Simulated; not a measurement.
Reaction (hydrogenolysis of a C–C bond): `CC(C)(C)S` + H₂ → `CC(C)S` + CH₄

Gas-phase electronic energies from the program, PBE0-D4/def2-TZVP geometries. CBS: MP2 limit from def2 TZ/QZ plus the TZ coupled-cluster correction, frozen cores. This one scheme is used for every species. Functionals use def2-TZVPP. B3LYP here is the variant with VWN-RPA as its local correlation; programs differ in this. Each species was taken in one conformer, which may not be the lowest.

`CC(C)(C)S`:

```xyz
15

C     0.597   -0.486    1.212
C     0.136   -0.029   -0.164
C    -0.785   -1.071   -0.787
C    -0.569    1.316   -0.076
S     1.571    0.083   -1.305
H     1.114   -1.445    1.154
H     1.279    0.240    1.661
H    -0.265   -0.595    1.879
H    -0.288   -2.039   -0.871
H    -1.114   -0.764   -1.783
H    -1.672   -1.196   -0.160
H    -1.450    1.236    0.570
H    -0.891    1.655   -1.062
H     0.089    2.079    0.347
H     2.248    1.016   -0.615
```

H₂:

Cartesian coordinates in Å:
```
H 0.051 -0.370 0.001
H -0.051 0.370 -0.001
```

`CC(C)S`:

Z-matrix (Å, degrees):
```
C
C 1 1.518
H 1 1.090 2 111.4
H 1 1.094 2 110.6 3 120.1
H 1 1.094 2 110.4 3 -120.8
C 2 1.518 1 112.3 3 178.7
S 2 1.822 1 111.9 3 -54.5
H 2 1.095 1 109.0 3 57.8
H 6 1.094 2 110.6 1 61.2
H 6 1.095 2 110.4 1 -57.9
H 6 1.090 2 111.4 1 -178.7
H 7 1.344 2 96.4 1 -63.5
```

CH₄:

```xyz
5

C     0.000    0.000    0.000
H     1.005    0.397   -0.137
H     0.025   -1.086   -0.081
H    -0.659    0.406   -0.767
H    -0.371    0.283    0.985
```

```json
{"level": "PBE-D4", "ΔE (kJ/mol)": "-60.9"}
{"level": "revPBE-D4", "ΔE (kJ/mol)": "-53.1"}
{"level": "PBE0-D4", "ΔE (kJ/mol)": "-63.0"}
{"level": "ωB97X-V", "ΔE (kJ/mol)": "-61.3"}
{"level": "B3LYP", "ΔE (kJ/mol)": "-79.0"}
{"level": "r2SCAN0", "ΔE (kJ/mol)": "-65.9"}
{"level": "CAM-B3LYP", "ΔE (kJ/mol)": "-74.1"}
{"level": "HF/def2-TZVPP", "ΔE (kJ/mol)": "-87.1"}
```

Question: What does CCSD(T)/CBS give? (Estimate.)

Answer: The calculation gave: -57.0 kJ/mol. The listed levels differ from it by -3.9, 3.9, -6.0, -4.3, -22.0, -8.9, -17.1, -30.1 kJ/mol.

Question: What do rigid-rotor, harmonic-oscillator terms from PBE0-D4/def2-TZVP frequencies (298.15 K, 1 bar) make of the CCSD(T)/CBS value? (An estimate is asked.)

Answer: Computed: ΔZPE = +18.2 kJ/mol, ΔH = -40.9 kJ/mol, ΔS = 32 J/(mol·K), ΔG = -50.4 kJ/mol.

Largest T1 diagnostic among the species: 0.009.

The D4 term adds +13.8 kJ/mol with B3LYP and +7.5 kJ/mol with PBE0; it sums over pairs of atoms, weighted by their polarisabilities, and B3LYP, whose exchange is more repulsive, gets the larger term. Leaving LDA and LC-ωPBE aside and taking each functional with its dispersion term where it has one, the values, not all of them listed here, spread over 16.0 kJ/mol, from B2PLYP to revPBE-D4. LDA lies +16.4 kJ/mol from PBE without D4.

CCSD(T)/CBS has its own doubt, a few kJ/mol and more with outer-core shells, so smaller differences from it don't rank the levels.

Wall times of runs on species here (2 to 15 atoms): revPBE-D4/def2-TZVPP single point (4 runs), 0.1 to 3.5 s each on 2 to 4 threads; PBE-D4/def2-TZVPP single point (4 runs), 0.1 to 4.3 s each on 2 to 4 threads; wB97X-V/def2-TZVPP single point (4 runs), 0.15 to 9.5 s each on 2 to 4 threads; LC-wPBE/def2-TZVPP single point, 4.5 s on 4 threads; CCSD(T)/def2-TZVPP single point (4 runs), 0.1 s to 5.2 min each on 2 to 4 threads; PBE0-D4/def2-TZVP vibrational analysis (4 runs), 0.15 s to 5.1 min each on 2 to 4 threads. The processor was Intel Xeon (where recorded). Some hosts were shared with other jobs. The program was a development build.
